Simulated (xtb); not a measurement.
xtb input:

```bash
xtb mol.xyz --gfn 2 --sp --chrg 0 --uhf 0
```
mol.xyz:
```
2

H     -0.00000000    -0.00000000    -0.37201156
H      0.00000000     0.00000000     0.37201156
```

Q: Predict the final energy.

A: -0.98213 Eh (GFN2-xTB).
